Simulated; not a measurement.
Rock-salt CdO, treated with r²SCAN (plane waves, PAW).

Numerical settings: plane-wave cutoff 600 eV, 16×16×16 k mesh, scalar-relativistic PAW data made under PBE.

Cell (relaxed at this level):

```yaml
crystal:
  lattice:
    - [0.00000, 2.35278, 2.35278]
    - [2.35278, 0.00000, 2.35278]
    - [2.35278, 2.35278, 0.00000]
  atoms:
    - { symbol: Cd, position: [0.00000, 0.00000, 0.00000] }
    - { symbol: O, position: [0.50000, 0.50000, 0.50000] }
```

Give the computed elastic constant C44, Voigt–Reuss–Hill bulk modulus, Young modulus, elastic constant C11 and elastic constant C12.


* **elastic constant C44**: 52.6 GPa
* **Voigt–Reuss–Hill bulk modulus**: 149 GPa
* **Young modulus**: 143 GPa
* **elastic constant C11**: 221 GPa
* **elastic constant C12**: 112 GPa

Elastic constants are with the ions relaxed.

The computed numbers hold no vibrational or temperature effects.

It cost about 4 core-minutes (a rough figure) of CPU time.
